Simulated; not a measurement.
BH2O, SMILES `B[O]` radical. The species carries charge 0 and has multiplicity 2.

```csv
atom,x (Å),y (Å),z (Å)
B1,0.007,-0.014,-0.010
O2,-0.485,0.946,0.680
H3,-0.544,-1.092,-0.023
H4,1.023,0.160,-0.647
```

Question: List the harmonic frequencies (cm⁻¹, unscaled) at PBE0-D4/def2-TZVP. (Estimate.)

Answer: Computed: 554, 908, 987, 1413, 2444, 2500.

Question: Is this a minimum?

Answer: Yes, all 6 modes are real.

Question: Give the ideal-gas thermochemistry at 298.15 K and 1 bar (rigid rotor, harmonic oscillator; point group C2v, symmetry number 2).

Answer: Zero-point energy 52.7 kJ/mol; H(298) − E = 63.3 kJ/mol; entropy 228.5 J/(mol·K), of which translation 150.8, rotation 68.7, vibration 3.3, electronic 5.8; G(298) − E = -4.8 kJ/mol.

Question: And at 400, 500, 600, 800 and 1000 K?

Answer: 
```
T (K)  H − E (kJ/mol)  S (J/mol/K)  G − E (kJ/mol)
  400            67.9        241.7           -28.8
  500            72.9        252.8           -53.5
  600            78.4        262.8           -79.3
  800            90.4        280.0          -133.6
 1000           103.4        294.5          -191.1
```

Question: Rotational constants (cm⁻¹)?

Answer: 7.581, 1.196, 1.033.

Wall times of runs on this molecule (4 atoms): PBE0-D4/def2-TZVP relaxation, 4.1 s; PBE0-D4/def2-TZVP vibrational analysis, 8.5 s. They ran on 2 threads (processor not recorded). The program was a development build.
